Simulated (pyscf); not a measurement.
silanol (HO–SiH₃) + HO–Hf(OH)(OH)–Cl -> HO–SiH₂–O–Hf(OH)(OH)–Cl + hydrogen (H₂), a multi-bond step (singlet surface; H–O, Hf–O, H–Si broken, Hf–O, H–H, O–Si formed). Optimised with ωB97X-D3(BJ)/def2-SVP in PySCF. Energies in kcal/mol from the separated reactants.

Small-basis levels: PySCF, no dispersion term, spherical d functions. 

Q: In single points SVWN5/6-31G*+LANL2DZ puts the saddle at -9.0 kcal/mol and the reaction energy at -33.9 kcal/mol. Should these be trusted to within a few kcal/mol? Compare with ωB97M-D3(BJ)/def2-TZVP.

A: ωB97M-D3(BJ)/def2-TZVP gives ΔE‡ = 11.9 kcal/mol and ΔE = -25.7 kcal/mol. SVWN5/6-31G*+LANL2DZ lies 20.9 kcal/mol under it in the barrier and 8.2 kcal/mol under it in the reaction energy, so on this step it does not hold to within 3.0 kcal/mol. At SVWN5/6-31G*+LANL2DZ this geometry lies under one side, so its ΔE‡ may be no barrier of that level. ωB97M-D3(BJ)/def2-TZVP has limits of its own. On the reactant side the descent ends in an adduct with a Hf–O, O–Si contact, 17.8 kcal/mol under the separated species and 25.1 kcal/mol under the saddle at ωB97X-D3(BJ)/def2-TZVP. On the product side the descent ends in an adduct of the product with H₂, 1.1 kcal/mol under the separated species and 40.1 kcal/mol under the saddle at ωB97X-D3(BJ)/def2-TZVP. What is counted as formed (Hf–O, O–Si) is already present as a longer contact in the reactant adduct; forming that adduct is a step of its own. What is counted as broken (Hf–O) persists as a longer contact within the product, also once H₂ has left. At the saddle there is also a short H–Si contact that neither side keeps. At ωB97X-D3(BJ)/def2-TZVP the barrier from the zero used here is 7.2 kcal/mol. HO–SiH₂–O–Hf(OH)(OH)–Cl is closed into a ring by a dative Hf–O contact, which also holds Si close to Hf. One saddle was located; it need not be the lowest between these sides. In the def2 sets elements past Kr carry core potentials, without spin-orbit coupling.
